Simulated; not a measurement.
Two isomers of C3H6O3: A = `O=C(O)CCO`, B = `CC(O)(O)C=O`.

Isolated molecules relaxed with PBE0-D4/def2-TZVP; ΔE leaves out vibrations. CCSD(T)/CBS adds triple-zeta CCSD(T) − MP2 to the extrapolated MP2 energy (def2 sets, frozen cores). Functionals use def2-TZVPP. B3LYP here is the variant with VWN-RPA as its local correlation; programs differ in this. Each species was taken in one conformer, which may not be the lowest.

A:

Z-matrix (Å, degrees):
```
C
C 1 1.508
C 1 1.504 2 111.9
H 1 1.091 2 110.7 3 -122.8
H 1 1.096 2 110.2 3 118.9
O 2 1.413 1 107.7 3 71.8
H 2 1.098 1 109.5 3 -167.7
H 2 1.095 1 109.1 3 -49.1
O 3 1.343 1 112.0 2 -152.6
O 3 1.201 1 125.4 2 29.3
H 6 0.959 2 108.9 1 -154.5
H 9 0.968 3 106.5 1 -178.0
```

B:

Z-matrix (Å, degrees):
```
C
C 1 1.509
H 1 1.091 2 110.7
H 1 1.091 2 110.3 3 -121.5
H 1 1.091 2 108.4 3 119.2
O 2 1.414 1 107.4 3 -55.0
O 2 1.384 1 111.7 3 -177.5
C 2 1.528 1 111.8 3 60.4
H 6 0.963 2 106.9 1 -158.4
H 7 0.971 2 106.3 1 -128.0
O 8 1.201 2 122.0 1 126.7
H 8 1.106 2 115.7 1 -56.5
```

Question: Which isomer does CCSD(T)/CBS put lower? Give the gap. (Estimate.)

Answer: the program gave: A, by 55.8 kJ/mol.

Question: Give E(B) − E(A) in kJ/mol with B3LYP, r2SCAN-D4, PBE0-D4, CCSD(T)/def2-TZVPP, PBE-D4, B3LYP-D4, MP2/def2-TZVPP. (An estimate is asked.)

Answer: The calculation gave: B3LYP 63.7, r2SCAN-D4 61.9, PBE0-D4 63.8, CCSD(T)/def2-TZVPP 55.8, PBE-D4 61.1, B3LYP-D4 61.5, MP2/def2-TZVPP 59.2. None reverses the order clearly.

Largest T1 diagnostic: 0.014.

In def2-TZVPP, CCSD(T) changes the Hartree–Fock value by −12.5 kJ/mol (the triples alone add −1.9 kJ/mol) and MP2 changes it by −9.1 kJ/mol.

Wall-clock times of runs on species here (12 atoms): PBE-D4/def2-TZVPP single point (2 runs), 2.5 to 2.7 s each; PBE0-D4/def2-TZVPP single point (2 runs), 2.8 to 3.2 s each; B3LYP-D4/def2-TZVPP single point (2 runs), 4.6 to 4.9 s each; PBE0-D4/def2-TZVP relaxation (2 runs), 37 to 61 s each; PBE0-D4/def2-TZVP vibrational analysis, 2.9 min; CCSD(T)/def2-TZVPP single point (2 runs), 4.9 to 5.5 min each. They ran on 4 threads of Arm Neoverse V2. The hosts were shared with other jobs. The program was a development build.
